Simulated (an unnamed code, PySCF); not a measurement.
Molecule: benzene, C6H6, charge 0, multiplicity 1. SMILES: c1ccccc1
Geometry: optimised at B3LYP-D3(BJ)/def2-TZVP (unnamed code).

Wanted: atomisation energy, in kcal/mol. Conventions: 6-31G* and kin with 6d, 5d where marked; atomisation electronic, to ground-state atoms; dispersion terms only where a functional's name holds one; no spin-orbit coupling; open shells spin-unrestricted; non-relativistic. Ab initio and DFT rows: single points at B3LYP-D3(BJ) geometries (unnamed code).

```
species   coefficient  E at M06-2X/6-31G* (5d) (PySCF), Eh  E at PBE/def2-TZVPD (unnamed code), Eh
--------  -----------  -----------------------------------  --------------------------------
c1ccccc1           -1                           -232.13351                        -232.01963
C atom             +6                            -37.82757                         -37.79605
H atom             +6                             -0.49667                          -0.49962
```

 1 Eh = 627.5095 kcal/mol.

Problem. Compute it at each level from the table.

Solution. 
- M06-2X/6-31G* (5d): the sum of coefficient times E is 2.18807 Eh, or 1373.03 kcal/mol. Result: 1373.0 kcal/mol.
- PBE/def2-TZVPD: the sum of coefficient times E is 2.24561 Eh, or 1409.14 kcal/mol. Result: 1409.1 kcal/mol.
